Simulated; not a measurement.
Write a Python script for the program through its Python package that makes a saddle search for pyramidal inversion of BClH₃P, SMILES PBCl. Use (for the species named): PBE0, cc-pVDZ basis, multiplicity 1.

```xyz
6

P    -1.0134   -0.3070   -0.6060
B     0.7656    0.2177   -0.0774
Cl    2.1381   -1.0112   -0.1198
H    -1.2308   -1.1116    0.5838
H    -1.6342    0.8889   -0.0629
H     0.9747    1.3232    0.2823
```

`ts_bclh3p.py`:
```python
"""Saddle point for pyramidal inversion in BClH3P."""

import itertools
import logging
import sys
import warnings

import dft as az
from ase.data import atomic_numbers, covalent_radii
import numpy as np

logging.basicConfig(stream=sys.stdout, format="%(levelname)s %(message)s")
log = logging.getLogger("run")
log.setLevel(logging.INFO)

BASIS_SET = "cc-pVDZ"
XC = "pbe0"


def main() -> None:
    warnings.simplefilter("ignore", az.DeckWarning)

    geometry = (
        az.Crystal.molecule()
        .atom("P", (-1.0134, -0.307, -0.606))
        .atom("B", (0.7656, 0.2177, -0.0774))
        .atom("Cl", (2.1381, -1.0112, -0.1198))
        .atom("H", (-1.2308, -1.1116, 0.5838))
        .atom("H", (-1.6342, 0.8889, -0.0629))
        .atom("H", (0.9747, 1.3232, 0.2823))
    )

    calc = (
        geometry.calculation()
        .basis(gaussian=BASIS_SET)
        .functional(XC)
    )
    symbols = [site.symbol for site in geometry.cartesian_sites]
    start = np.array([site.position_ang for site in geometry.cartesian_sites], dtype=float)
    rep = calc.relax(force_tolerance=0.005, max_steps=100).run(threads=1).report
    end = np.array(rep["positions_ang"])

    # start with the apex atom pushed most of the way into the plane of its neighbours
    a, b, d = end[[1, 3, 4]]
    normal = np.cross(b - a, d - a)
    normal /= np.linalg.norm(normal)
    flat = end.copy()
    flat[0] -= 0.8 * ((end[0] - a) @ normal) * normal
    guess = np.zeros_like(flat)
    guess[0] = normal
    near = az.Crystal.molecule()
    for symbol, place in zip(symbols, flat):
        near = near.atom(symbol, place.tolist())
    search = (
        near.calculation()
        .basis(gaussian=BASIS_SET)
        .functional(XC)
        .saddle(mode_guess=guess.tolist(), force_tolerance=0.01, max_steps=40)
    )
    steps = []
    top = search.session().plan().execute(on_event=lambda e: steps.append(e["data"]) if e["event"] == "saddle_step" else None).report
    for s in steps:
        log.info(f"step {s['step']:2d}  E = {s['lagrangian_ev']:.5f} eV  force {s['allowed_force_max_ev_ang']:.4f} eV/A  curvature {s['curvature_ev_ang2']:.3f} eV/A^2")
    log.info(f"minimum {rep['free_energy_ev']:.5f} eV, saddle {top['free_energy_ev']:.5f} eV")
    log.info(f"electronic barrier {23.060548 * (top['free_energy_ev'] - rep['free_energy_ev']):.2f} kcal/mol")
    saddle = np.array(top["positions_ang"])
    # pairs closer than 1.2 times the sum of covalent radii, before or after
    radius = [covalent_radii[atomic_numbers[s]] for s in symbols]
    span = lambda where, i, j: np.linalg.norm(where[i] - where[j])
    bonded = [(i, j) for i, j in itertools.combinations(range(len(symbols)), 2) if min(span(end, i, j), span(saddle, i, j)) < 1.2 * (radius[i] + radius[j])]
    log.info("pair        before    after (A)")
    for i, j in bonded:
        print(f"{symbols[i]}{i}-{symbols[j]}{j}".ljust(10), f"{span(end, i, j):8.4f} {span(saddle, i, j):8.4f}")


if __name__ == "__main__":
    main()
```

```console
$ python ts_bclh3p.py
INFO step  1  E = -22527.23433 eV  force 5.8952 eV/A  curvature -19.172 eV/A^2
INFO step  2  E = -22528.11893 eV  force 2.4258 eV/A  curvature -10.028 eV/A^2
INFO step  3  E = -22528.36882 eV  force 0.3301 eV/A  curvature -3.707 eV/A^2
INFO step  4  E = -22528.39231 eV  force 0.0796 eV/A  curvature -4.045 eV/A^2
INFO step  5  E = -22528.39366 eV  force 0.0481 eV/A  curvature -3.889 eV/A^2
INFO step  6  E = -22528.39448 eV  force 0.0529 eV/A  curvature -3.857 eV/A^2
INFO step  7  E = -22528.39464 eV  force 0.0314 eV/A  curvature -3.925 eV/A^2
INFO step  8  E = -22528.39476 eV  force 0.0084 eV/A  curvature -3.961 eV/A^2
INFO step  9  E = -22528.39480 eV  force 0.0008 eV/A  curvature -3.958 eV/A^2
INFO minimum -22528.79247 eV, saddle -22528.39482 eV
INFO electronic barrier 9.17 kcal/mol
INFO pair        before    after (A)
P0-B1        1.8957   1.8097
P0-H3        1.4260   1.4058
P0-H4        1.4269   1.4048
B1-Cl2       1.7569   1.7637
B1-H5        1.2033   1.2008
```

Caveats:
- Total energies depend on the basis set; only differences at equal settings carry meaning.
- The energies are electronic: no zero-point or thermal terms, and the basis set is short of its limit. No separate frequency run checks the order of the saddle point.
- Wall time of the script: 92 s on 1 thread of Arm Neoverse V2, on a shared host, peak memory 0.21 GiB.
